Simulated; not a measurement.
Input (PBE/def2-TZVP):

Input:
```yaml
crystal:
  periodic: [false, false, false]
  atoms:
    - {symbol: C, position_ang: [0.00598162, -0.74638564, -0.79142779]}
    - {symbol: S, position_ang: [-0.00405660, 0.00755066, 0.86715118]}
    - {symbol: C, position_ang: [0.00148343, 0.73249072, -0.80432606]}
    - {symbol: H, position_ang: [-0.90354333, -1.26373096, -1.06830194]}
    - {symbol: H, position_ang: [0.92121449, -1.25810671, -1.05981456]}
    - {symbol: H, position_ang: [0.91360094, 1.24501043, -1.08164591]}
    - {symbol: H, position_ang: [-0.91115687, 1.23938617, -1.09013329]}
basis:
  gaussian:
    orbitals: def2-TZVP
hamiltonian:
  xc: {name: PBE}
relax: {f_tol: 0.003, max_steps: 100}
```

End of the output:

```
integrals: 0.04 GiB planned
797 factors; their error is unknown
mean field: 0.33 GiB planned
mean field -12967.53006663 eV, -476.5479402413 hartree, gradient 1.5e-5 eV, S^2 0.000000; 1 other end points of the search recorded, 0 dependent functions left out
the calculation of the forces begins
reference -12967.53009779 eV, -476.5479413860 hartree; 16, 16 occupied and 107, 107 virtual orbitals, 797 factors
Total energy: -12967.53009779 eV, -476.5479413860 hartree
Atom 0 at     0.005982    -0.750477    -0.788832 Å, force    -0.000000     0.000036     0.000010 eV/Å
Atom 1 at    -0.004052     0.007542     0.866152 Å, force     0.000000    -0.000000    -0.000017 eV/Å
Atom 2 at     0.001459     0.736627    -0.801802 Å, force     0.000000    -0.000035     0.000010 eV/Å
Atom 3 at    -0.911422    -1.271303    -1.069303 Å, force    -0.000012     0.000002    -0.000001 eV/Å
Atom 4 at     0.929149    -1.265630    -1.060742 Å, force     0.000012     0.000002    -0.000001 eV/Å
Atom 5 at     0.921489     1.252564    -1.082705 Å, force     0.000012    -0.000002    -0.000001 eV/Å
Atom 6 at    -0.919081     1.246891    -1.091266 Å, force    -0.000012    -0.000002    -0.000001 eV/Å
Dipole moment:     0.001808    -0.003365    -0.386470 e Å
```
